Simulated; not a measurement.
System: C₂H₆O, charge 0, singlet. C2H6O (methoxymethane, SMILES O(C)C).
B3LYP-D3(BJ)/def2-TZVP minimum from the program:
```xyz
9

C      0.0048     1.1709    -0.2006
O      0.0068     0.0028     0.5882
C     -0.0092    -1.1727    -0.1892
H      0.0177     2.0231     0.4773
H      0.8882     1.2176    -0.8515
H     -0.8928     1.2283    -0.8310
H     -0.0065    -2.0184     0.4970
H     -0.9074    -1.2256    -0.8191
H      0.8735    -1.2363    -0.8396
```

Total energies in hartree. UHF or UKS for unpaired electrons; spin-orbit terms are left out. Cores are frozen in correlated methods. No relativity. Where a partner has so few electrons that a lower coupled-cluster level is exact, that level stands in.

```csv
species,HF/cc-pVTZ,CCSD(T)/cc-pVTZ,HF/cc-pVQZ,CCSD(T)/cc-pVQZ,CCSD(T)/cc-pVDZ,CCSDT(Q)/cc-pVDZ
"1: C2H6O (methoxymethane, SMILES O(C)C)",-154.12617,-154.77674,-154.13765,-154.82561,-154.60621,-154.60785
2: C (triplet),-37.69157,-37.78076,-37.69331,-37.78654,-37.76038,-37.76071
3: O (triplet),-74.81176,-74.97396,-74.81729,-74.99357,-74.90995,-74.91013
4: H (doublet),-0.49981,-0.49981,-0.49995,-0.49995,-0.49928,-0.49928
```

Problem. Work out the enthalpy of formation at 298 K (by atomisation, with harmonic B3LYP-D3(BJ) thermal terms and the atoms' measured values of the G2/97 table; no spin-orbit terms) in kJ/mol: take Hartree-Fock from cc-pVQZ, extrapolate the CCSD(T) correlation energy as X^-3 (X = 3, 4), and add CCSDT(Q) - CCSD(T) in cc-pVDZ. The further terms named in the bracket sum to +1.20201 hartree. 1 hartree = 2625.5 kJ/mol.

Solution. 
Species 1: correlation (64·(-0.68796) - 27·(-0.65057))/37 = -0.71524; step -0.00164; E1 = -154.13765 + (-0.71524) + (-0.00164) = -154.85453
Species 2: correlation (64·(-0.09323) - 27·(-0.08919))/37 = -0.09618; step -0.00033; E2 = -37.69331 + (-0.09618) + (-0.00033) = -37.78982
Species 3: correlation (64·(-0.17628) - 27·(-0.16220))/37 = -0.18655; step -0.00018; E3 = -74.81729 + (-0.18655) + (-0.00018) = -75.00402
Species 4: correlation (64·(0.00000) - 27·(0.00000))/37 = 0.00000; step +0.00000; E4 = -0.49995 + (0.00000) + (+0.00000) = -0.49995
+1·E1 -2·E2 -1·E3 -6·E4 +1.20201 = -0.06916 hartree = -181.6 kJ/mol. Measured: -44.0 kcal/mol, -184.0 kJ/mol (Active Thermochemical Tables 1.112 (ions: stationary electron), as tabulated in the package chemicals); atomic spin-orbit terms, which the calculations lack, would raise the computed values. The composite differs from it by +2.4 kJ/mol; core, relativistic and spin-orbit terms are not in it.
